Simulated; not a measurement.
Job for the program: U-CCSD(T)/cc-pVTZ on H2O2 (SMILES OO), a point of a bond scan (R = 2.176 Å).

Input:
```yaml
crystal:
  periodic: [false, false, false]
  atoms:
    - {symbol: O, position_ang: [-0.61557604, -0.05788777, 0.38316321]}
    - {symbol: O, position_ang: [1.23122691, -0.05249268, -0.76699557]}
    - {symbol: H, position_ang: [-1.19250173, 0.44901154, -0.20607379]}
    - {symbol: H, position_ang: [1.80770357, 0.45021733, -0.17374374]}
basis:
  gaussian:
    orbitals: cc-pVTZ
correlation: {method: ccsd_t, electrons: outside_noble_gas}
scf: {omitted_lower_state_checks: [cluster_reference]}
magnetization: {spin_polarized: true, initial_magnetization: 0}
```

It printed:

```
WARN dft: RAYON_NUM_THREADS=1 ignored (pool sized by the plan → 1); use --threads N
Functional definition: HF
these checks for a lower state are left out or cut short: cluster_reference
integrals: 0.12 GiB planned
523 factors; integrals over basis functions are off by at most 7.8e-4 eV
mean field: 0.15 GiB planned
mean field evaluation 1: about -4099.5750 eV, gradient 1.5e1 eV
mean field evaluation 2: about -4099.5787 eV, gradient 1.5e1 eV
mean field evaluation 4: about -4100.5555 eV, gradient 1.4e0 eV
mean field evaluation 8: about -4100.5699 eV, gradient 7.2e-4 eV
mean field evaluation 16: about -4100.5699 eV, gradient 2.5e-3 eV
mean field evaluation 32: about -4104.4955 eV, gradient 1.6e-1 eV
mean field evaluation 64: about -4104.4893 eV, gradient 2.1e-6 eV
mean field evaluation 96: about -4104.2221 eV, gradient 5.1e0 eV
mean field evaluation 128: about -4103.8228 eV, gradient 7.8e0 eV
mean field -4104.48930584 eV, -150.8371998668 hartree, gradient 1.3e-6 eV, S^2 0.961067; 16 other end points of the search recorded, 0 dependent functions left out
2 core orbitals not correlated
reference -4104.48930584 eV, -150.8371998668 hartree; 7, 7 occupied and 79, 79 virtual orbitals, 523 factors
second order -11.04018131 eV of doubles, -0.00000000 eV of singles
coupled cluster: 0.46 GiB planned
cycle   1  -11.50598183 eV  change   -4.7e-1 eV  update   5.6e-2
cycle   2  -11.74592817 eV  change   -2.4e-1 eV  update   2.0e-2
cycle   3  -11.80177843 eV  change   -5.6e-2 eV  update   1.6e-2
cycle   4  -11.80593615 eV  change   -4.2e-3 eV  update   9.8e-3
cycle   5  -11.81683494 eV  change   -1.1e-2 eV  update   7.2e-3
cycle   6  -11.82919685 eV  change   -1.2e-2 eV  update   4.9e-3
cycle   7  -11.83647724 eV  change   -7.3e-3 eV  update   3.2e-3
cycle   8  -11.83930608 eV  change   -2.8e-3 eV  update   1.6e-3
cycle   9  -11.84010468 eV  change   -8.0e-4 eV  update   1.1e-3
cycle  10  -11.84055377 eV  change   -4.5e-4 eV  update   8.4e-4
cycle  11  -11.84119084 eV  change   -6.4e-4 eV  update   7.0e-4
cycle  12  -11.84100875 eV  change    1.8e-4 eV  update   6.2e-4
cycle  13  -11.84108547 eV  change   -7.7e-5 eV  update   5.6e-4
cycle  14  -11.84101525 eV  change    7.0e-5 eV  update   4.8e-4
cycle  15  -11.84127704 eV  change   -2.6e-4 eV  update   3.6e-4
cycle  16  -11.84161241 eV  change   -3.4e-4 eV  update   2.3e-4
cycle  17  -11.84164708 eV  change   -3.5e-5 eV  update   1.6e-4
cycle  18  -11.84161177 eV  change    3.5e-5 eV  update   1.3e-4
cycle  19  -11.84155024 eV  change    6.2e-5 eV  update   9.9e-5
cycle  20  -11.84151621 eV  change    3.4e-5 eV  update   6.6e-5
cycle  21  -11.84152251 eV  change   -6.3e-6 eV  update   4.6e-5
cycle  22  -11.84149659 eV  change    2.6e-5 eV  update   3.4e-5
cycle  23  -11.84143510 eV  change    6.1e-5 eV  update   2.5e-5
cycle  24  -11.84138872 eV  change    4.6e-5 eV  update   1.6e-5
cycle  25  -11.84137035 eV  change    1.8e-5 eV  update   9.5e-6
cycle  26  -11.84136611 eV  change    4.2e-6 eV  update   6.7e-6
cycle  27  -11.84136394 eV  change    2.2e-6 eV  update   5.6e-6
coupled cluster: 0.47 GiB planned
perturbative correction -0.34760748 eV, -0.0127743393 hartree
WARN: the results are in doubt because among natural orbitals the method converges to other amplitudes
Total energy: -4116.67827726 eV, -151.2851363044 hartree
In doubt: among natural orbitals the method converges to other amplitudes
Checks for a lower state left out: cluster_reference
```

Self-consistency was reached. Its determinant has ⟨S²⟩ = 0.96, a mixture of spin states.

Warnings raised: other amplitudes.

Cost: very roughly 25 core-seconds.
